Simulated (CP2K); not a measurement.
# C3H2OS (SMILES O=c1cc1S): a chain of runs, part 2 of 2

CP2K 2026.2. Earlier steps stand in the parts before.

**3. Molecular dynamics at PM3 (LANGEVIN dynamics) (run 2)**

molecule.xyz reads:

```xyz
7

O      4.144539     4.019927     7.012114
C      5.017774     4.717212     6.579728
C      6.324715     5.274104     6.547780
C      5.460062     5.682880     5.586727
S      5.250709     6.653425     4.252463
H      7.315141     5.350070     6.960953
H      3.996502     6.365710     3.973254
```

molecule.inp reads:

```
&GLOBAL
    PROJECT molecule
    RUN_TYPE MD
    PRINT_LEVEL LOW
    SEED 1064
&END

&FORCE_EVAL
    METHOD QS
    &DFT
        # Quickstep
        &QS
            METHOD PM3
            EPS_DEFAULT 1.0E-10
            &SE
                &COULOMB
                    CUTOFF [angstrom] 50
                    RC_RANGE [angstrom] 0
                &END
                &EXCHANGE
                    CUTOFF [angstrom] 50
                    RC_RANGE [angstrom] 0
                &END
            &END
        &END
        &POISSON
            PERIODIC NONE
            POISSON_SOLVER ANALYTIC
        &END
        &SCF
            SCF_GUESS ATOMIC
            EPS_SCF 1.0E-06
            MAX_SCF 80
            &DIAGONALIZATION
                ALGORITHM STANDARD
            &END
            &MIXING
                METHOD DIRECT_P_MIXING
                ALPHA 0.4
            &END
        &END
        &PRINT
            &MOMENTS
                PERIODIC F
                REFERENCE COM
                MAX_MOMENT 1
            &END
            &MULLIKEN OFF
            &END
            &HIRSHFELD OFF
            &END
        &END
    &END
    &SUBSYS
        &CELL
            ABC 11.3 10.6 11
            PERIODIC NONE
        &END
        &TOPOLOGY
            COORD_FILE_NAME molecule.xyz
            COORD_FILE_FORMAT XYZ
            &CENTER_COORDINATES
            &END
        &END
    &END
&END

&MOTION
    &MD
        ENSEMBLE LANGEVIN
        STEPS 50
        TIMESTEP 1
        TEMPERATURE 100
        &LANGEVIN
            GAMMA 0.01
        &END
    &END
    &PRINT
        &TRAJECTORY
            &EACH
                MD 1
            &END
        &END
        &FORCES ON
            &EACH
                MD 1
            &END
        &END
        &RESTART OFF
        &END
        &RESTART_HISTORY OFF
        &END
    &END
&END
```

Launch:

```
$ OMP_NUM_THREADS=1 cp2k.psmp -i molecule.inp > molecule.out 2>&1
```

Log:

```text
CP2K| version string:                                       CP2K version 2026.2
 CP2K| Input file name                                              molecule.inp

 GLOBAL| Basis set file name                                           BASIS_SET
 GLOBAL| Potential file name                                           POTENTIAL
 GLOBAL| Coordinate file name                                       molecule.xyz
 GLOBAL| Method name                                                        CP2K
 GLOBAL| Project name                                                   molecule
 GLOBAL| Run type                                                             MD
 GLOBAL| FFT library                                                       FFTW3
 GLOBAL| Diagonalization library                                       ScaLAPACK
 GLOBAL| Global print level                                                  LOW
 GLOBAL| Total number of message passing processes                             1
 GLOBAL| Number of threads for this process                                    1
 GLOBAL| CPU model name           Intel(R) Xeon(R) Platinum 8259CL CPU @ 2.50GHz

 GENERATE|  Preliminary Number of Bonds generated:                             0
 GENERATE|  Achieved consistency in connectivity generation.

                                   2008 - 2015

 SEMIEMPIRICAL|                             Coulomb Integral cutoff/taper values
 SEMIEMPIRICAL| Cutoff [a.u.]                                             94.486
 SEMIEMPIRICAL| Taper  [a.u.]                                             94.486
 SEMIEMPIRICAL| Range  [a.u.]                                              0.000

 SEMIEMPIRICAL|                            Exchange Integral cutoff/taper values
 SEMIEMPIRICAL| Cutoff [a.u.]                                             94.486
 SEMIEMPIRICAL| Taper  [a.u.]                                             94.486
 SEMIEMPIRICAL| Range  [a.u.]                                              0.000

 TOTAL NUMBERS AND MAXIMUM NUMBERS

  Total number of            - Atomic kinds:                                   4
                             - Atoms:                                          7
                             - Shell sets:                                    12
                             - Shells:                                        12
                             - Primitive Cartesian functions:                 72
                             - Cartesian basis functions:                     22
                             - Spherical basis functions:                     22

  Maximum angular momentum of the orbital basis functions:                     1

 SCF PARAMETERS         Density guess:                                    ATOMIC
                        --------------------------------------------------------
                        max_scf:                                              80
                        max_scf_history:                                       0
                        max_diis:                                              4
                        --------------------------------------------------------
                        eps_scf:                                        1.00E-06
                        eps_scf_history:                                0.00E+00
                        eps_diis:                                       1.00E-01
                        eps_eigval:                                     1.00E-05
                        --------------------------------------------------------
                        level_shift [a.u.]:                             0.000000
                        --------------------------------------------------------
                        Mixing method:                           DIRECT_P_MIXING
                        --------------------------------------------------------
                        No outer SCF

 LD| Parameters for Langevin dynamics
 LD| Gamma [1/fs]                                                      1.000E-02
 LD| Noisy Gamma [1/fs]                                                0.000E+00
 LD| Shadow Gamma [1/fs]                                               0.000E+00
 LD| Variance [a.u.]                                                   6.334E-06

 MD_PAR| Molecular dynamics protocol (MD input parameters)
 MD_PAR| Ensemble type                                                  LANGEVIN
 MD_PAR| Number of time steps                                                 50
 MD_PAR| Time step [fs]                                                 1.000000
 MD_PAR| Temperature [K]                                              100.000000
 MD_PAR| Temperature tolerance [K]                                      0.000000
 MD_PAR| Print MD information every                                    1 step(s)
 MD_PAR| File type   Print frequency [steps]                          File names
 MD_PAR| Coordinates          1                               molecule-pos-1.xyz
 MD_PAR| Velocities           1                               molecule-vel-1.xyz
 MD_PAR| Energies             1                                  molecule-1.ener
 MD_PAR| Dump                20                               molecule-1.restart

 ROT| Rotational analysis information
[... 57 lines left out ...]
  *** SCF run converged in    18 steps ***
[... 56 lines left out ...]
  *** SCF run converged in    10 steps ***
[... 59 lines left out ...]
  *** SCF run converged in     9 steps ***
[... 59 lines left out ...]
  *** SCF run converged in     9 steps ***
[... 59 lines left out ...]
  *** SCF run converged in     9 steps ***
[... 59 lines left out ...]
  *** SCF run converged in     9 steps ***
[... 59 lines left out ...]
  *** SCF run converged in     9 steps ***
[... 58 lines left out ...]
  *** SCF run converged in     8 steps ***
[... 58 lines left out ...]
  *** SCF run converged in     8 steps ***
[... 57 lines left out ...]
  *** SCF run converged in     7 steps ***
[... 58 lines left out ...]
  *** SCF run converged in     8 steps ***
[... 59 lines left out ...]
  *** SCF run converged in     9 steps ***
[... 59 lines left out ...]
  *** SCF run converged in     9 steps ***
[... 59 lines left out ...]
  *** SCF run converged in     9 steps ***
[... 58 lines left out ...]
  *** SCF run converged in     8 steps ***
[... 59 lines left out ...]
  *** SCF run converged in     9 steps ***
[... 59 lines left out ...]
  *** SCF run converged in     9 steps ***
[... 59 lines left out ...]
  *** SCF run converged in     9 steps ***
[... 57 lines left out ...]
  *** SCF run converged in     7 steps ***
[... 59 lines left out ...]
  *** SCF run converged in     9 steps ***
[... 57 lines left out ...]
  *** SCF run converged in     7 steps ***
[... 59 lines left out ...]
  *** SCF run converged in     9 steps ***
[... 65 lines left out ...]
  Step     Update method      Time    Convergence         Total energy    Change
[... 59 lines left out ...]
  Step     Update method      Time    Convergence         Total energy    Change
[... 59 lines left out ...]
  Step     Update method      Time    Convergence         Total energy    Change
[... 58 lines left out ...]
  Step     Update method      Time    Convergence         Total energy    Change
[... 57 lines left out ...]
  Step     Update method      Time    Convergence         Total energy    Change
[... 58 lines left out ...]
  Step     Update method      Time    Convergence         Total energy    Change
[... 58 lines left out ...]
  Step     Update method      Time    Convergence         Total energy    Change
[... 59 lines left out ...]
  Step     Update method      Time    Convergence         Total energy    Change
[... 57 lines left out ...]
  Step     Update method      Time    Convergence         Total energy    Change
[... 57 lines left out ...]
  Step     Update method      Time    Convergence         Total energy    Change
[... 59 lines left out ...]
  Step     Update method      Time    Convergence         Total energy    Change
[... 59 lines left out ...]
  Step     Update method      Time    Convergence         Total energy    Change
[... 59 lines left out ...]
  Step     Update method      Time    Convergence         Total energy    Change
[... 58 lines left out ...]
  Step     Update method      Time    Convergence         Total energy    Change
[... 59 lines left out ...]
  Step     Update method      Time    Convergence         Total energy    Change
[... 58 lines left out ...]
  Step     Update method      Time    Convergence         Total energy    Change
[... 58 lines left out ...]
  Step     Update method      Time    Convergence         Total energy    Change
[... 59 lines left out ...]
  Step     Update method      Time    Convergence         Total energy    Change
[... 58 lines left out ...]
  Step     Update method      Time    Convergence         Total energy    Change
[... 59 lines left out ...]
  Step     Update method      Time    Convergence         Total energy    Change
[... 58 lines left out ...]
  Step     Update method      Time    Convergence         Total energy    Change
[... 58 lines left out ...]
  Step     Update method      Time    Convergence         Total energy    Change
[... 59 lines left out ...]
  Step     Update method      Time    Convergence         Total energy    Change
[... 10 lines left out ...]

  *** SCF run converged in     9 steps ***

  Core-core repulsion energy [eV]:                           1615.15328837388302
  Core Hamiltonian energy [eV]:                             -1354.02209341182333
  Two-electron integral energy [eV]:                        -2248.82773120594493
  Electronic energy [eV]:                                   -2478.43595901479603

  Total energy [eV]:                                         -863.28267064091290

  Atomic reference energy [eV]:                               864.84462409228831
  Heat of formation [kcal/mol]:                                36.01950513046087

 SE_DIPOLE| Dipole type                                             non-periodic
 SE_DIPOLE| Moment [a.u.]          -0.44578073      -0.47435838       0.39070064
 SE_DIPOLE| Moment [Debye]         -1.13306149      -1.20569861       0.99306187
 SE_DIPOLE| Derivative [a.u.]      -0.00006474      -0.00022053      -0.00012860

 ENERGY| Total FORCE_EVAL ( QS ) energy [hartree]            -31.725055777820266

 MD| ***************************************************************************
 MD| Step number                                                              49
 MD| Time [fs]                                                         49.000000
 MD| Conserved quantity [hartree]                            -0.317223451731E+02
 MD| ---------------------------------------------------------------------------
 MD|                                          Instantaneous             Averages
 MD| CPU time per MD step [s]                      0.030735             0.025551
 MD| Energy drift per atom [K]           0.601259401733E+02   0.217364591941E+02
 MD| Potential energy [hartree]         -0.317250557778E+02  -0.317247750557E+02
 MD| Kinetic energy [hartree]            0.271060469923E-02   0.157729731526E-02
 MD| Temperature [K]                             114.125366            66.409401
 MD| ***************************************************************************
 MD| Estimated peak process memory after this step [MiB]                     189

 --------------------------
 MD STEP:           50 / 50
 --------------------------

 Extrapolation method: ASPC

 Number of electrons:                                                         26
 Number of occupied orbitals:                                                 13
 Number of molecular orbitals:                                                13

 Number of orbital functions:                                                 22
 Number of independent orbital functions:                                     22

 SCF WAVEFUNCTION OPTIMIZATION

  Step     Update method      Time    Convergence         Total energy    Change
  ------------------------------------------------------------------------------
     1 P_Mix/Diag. 0.40E+00    0.0     0.00042460       -31.7249618505 -3.17E+01
     2 P_Mix/Diag. 0.40E+00    0.0     0.00032666       -31.7249623387 -4.88E-07
     3 DIIS/Diag.  0.35E-04    0.0     0.00042412       -31.7249627053 -3.67E-07
     4 DIIS/Diag.  0.18E-04    0.0     0.00003153       -31.7249635239 -8.19E-07
     5 DIIS/Diag.  0.28E-04    0.0     0.00002189       -31.7249635137  1.02E-08
     6 DIIS/Diag.  0.21E-04    0.0     0.00006403       -31.7249635211 -7.41E-09
     7 DIIS/Diag.  0.51E-06    0.0     0.00000155       -31.7249635302 -9.08E-09
     8 DIIS/Diag.  0.27E-06    0.0     0.00000088       -31.7249635302 -7.55E-12

  *** SCF run converged in     8 steps ***

  Core-core repulsion energy [eV]:                           1614.47082370512362
  Core Hamiltonian energy [eV]:                             -1354.05840844375962
  Two-electron integral energy [eV]:                        -2247.38515143245877
  Electronic energy [eV]:                                   -2477.75098415998900

  Total energy [eV]:                                         -863.28016045486527

  Atomic reference energy [eV]:                               864.84462409228831
  Heat of formation [kcal/mol]:                                36.07739140046493

 SE_DIPOLE| Dipole type                                             non-periodic
 SE_DIPOLE| Moment [a.u.]          -0.44624750      -0.48246900       0.37984497
 SE_DIPOLE| Moment [Debye]         -1.13424790      -1.22631375       0.96546953
 SE_DIPOLE| Derivative [a.u.]      -0.00001959      -0.00023087      -0.00012752

 ENERGY| Total FORCE_EVAL ( QS ) energy [hartree]            -31.724963530177760

 MD| ***************************************************************************
 MD| Step number                                                              50
 MD| Time [fs]                                                         50.000000
 MD| Conserved quantity [hartree]                            -0.317223631483E+02
 MD| ---------------------------------------------------------------------------
 MD|                                          Instantaneous             Averages
 MD| CPU time per MD step [s]                      0.027992             0.025600
 MD| Energy drift per atom [K]           0.593150686078E+02   0.224880313824E+02
 MD| Potential energy [hartree]         -0.317249635302E+02  -0.317247788252E+02
 MD| Kinetic energy [hartree]            0.260038189312E-02   0.159775900682E-02
 MD| Temperature [K]                             109.484624            67.270905
 MD| ***************************************************************************
 MD| Estimated peak process memory after this step [MiB]                     189

 MEMORY| Estimated peak process memory [MiB]                                 189

 -------------------------------------------------------------------------------
 -                                                                             -
 -                                T I M I N G                                  -
 -                                                                             -
 -------------------------------------------------------------------------------
 SUBROUTINE                       CALLS  ASD         SELF TIME        TOTAL TIME
                                MAXIMUM       AVERAGE  MAXIMUM  AVERAGE  MAXIMUM
 CP2K                                 1  1.0    0.005    0.005    1.300    1.300
 qs_mol_dyn_low                       1  2.0    0.006    0.006    1.287    1.287
 qs_forces                           51  4.0    0.005    0.005    1.114    1.114
 velocity_verlet                     50  3.0    0.008    0.008    1.084    1.084
 qs_energies                         51  5.0    0.003    0.003    1.008    1.008
 scf_env_do_scf                      51  6.0    0.002    0.002    0.875    0.875
 scf_env_do_scf_inner_loop          442  7.0    0.024    0.024    0.873    0.873
 qs_scf_new_mos                     442  8.0    0.005    0.005    0.617    0.617
 calculate_dm_sparse                492  9.0    0.001    0.001    0.353    0.353
 cp_dbcsr_plus_fm_fm_t              492 10.0    0.006    0.006    0.351    0.351
 dbcsr_multiply_generic             492 11.0    0.020    0.020    0.277    0.277
 rebuild_ks_matrix                  493  8.7    0.001    0.001    0.222    0.222
 build_se_fock_matrix               493  9.7    0.006    0.006    0.221    0.221
 qs_ks_update_qs_env                442  8.0    0.002    0.002    0.185    0.185
 build_fock_matrix_coulomb          493 10.7    0.050    0.050    0.163    0.163
 -------------------------------------------------------------------------------

 -------------------------------------------------------------------------------
```

It took 2.5 s on 1 thread of Intel Xeon Platinum 8259CL at 2.50GHz (Skylake/Cascade Lake), shared host; peak memory 0.19 GiB.

Steps, from the record of the run:

```tsv
step	potential energy change (eV)	largest force (eV/Å)	temperature (K)
0	0.0000	0.0189	100
3	0.0085	0.6274	87
6	0.0187	0.8951	50
9	0.0271	1.0400	59
12	0.0343	1.3455	53
15	0.0293	1.0050	67
18	0.0266	0.7436	79
21	0.0352	1.1625	66
24	0.0415	0.8732	71
27	0.0558	1.7206	53
30	0.0505	0.8055	57
33	0.0517	1.1577	41
36	0.0496	0.7654	38
39	0.0403	0.7761	72
42	0.0394	1.3193	77
45	0.0343	0.9817	95
48	0.0242	0.9116	112
50	0.0297	1.3847	109
```

**4. What came out**

The summary covers parts 1 to 2.

| quantity | value |
| --- | --- |
| run 1, PM3: total energy at the end | -31.72605 Eh |
| run 1, PM3: dipole moment | 1.79 D |
| run 1, PM3: heat of formation | 35.4 kcal/mol |
| run 2, PM3: potential energy of the last frame | -31.72496 Eh |

In words: The optimisation (run 1, PM3) took 6 steps. The run spans only 50 fs, so it is not equilibrated: the temperature averages 68 K over its second half, against 100 K at the start, as kinetic energy flows into the vibrations of a start near a minimum.
